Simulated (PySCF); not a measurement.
Calibrating a computed gas-phase basicity (−ΔG)

Level of theory: ωB97X-D3(BJ)/def2-TZVP single points in PySCF, grid level 2; every species was optimised with PBE0-D3(BJ)/def2-SVP. Thermal corrections: PBE0-D3(BJ)/def2-SVP frequencies, unscaled, ideal gas at 298.15 K and 1 bar, quasi-RRHO entropy.

| molecule | computed / kJ/mol | measured / kJ/mol |
| --- | --- | --- |
| formaldehyde, `C=O` (CH2O) | 690 | 683 |
| `COC=O` (C2H4O2) | 761 | 751 |
| ethyl formate, `CCOC=O` (C3H6O2) | 777 | 768 |
| propionic acid, `CCC(=O)O` (C3H6O2) | 783 | 766 |
| `CCCOC` (C4H10O) | 792 | ? |
| tetrahydrofuran, `C1CCOC1` (C4H8O) | 804 | 795 |
| 3-methyl-2-butanone, `CC(=O)C(C)C` (C5H10O) | 819 | 804 |
| `CC=C=O` (C3H4O) | 820 | 803 |

Problem. Fit a straight line to the complete rows and predict the measured value of 1-methoxypropane, `CCCOC` (C4H10O).

Solution. measured = 36.5 + 0.9378·computed (7 points, rms 3 kJ/mol, correlation 0.997). At 792 this gives 779 kJ/mol; the measured value is 786 kJ/mol, so the fit is off by 7.

Measured values: NIST Chemistry WebBook, evaluated or the median of agreeing entries.

(1-methoxypropane) Hardware: 1 thread of Arm Neoverse V2, shared with other jobs. Command: `OMP_NUM_THREADS=1 python redox_run.py task.json out`. Structures, frequencies and single points: 9.3 min.
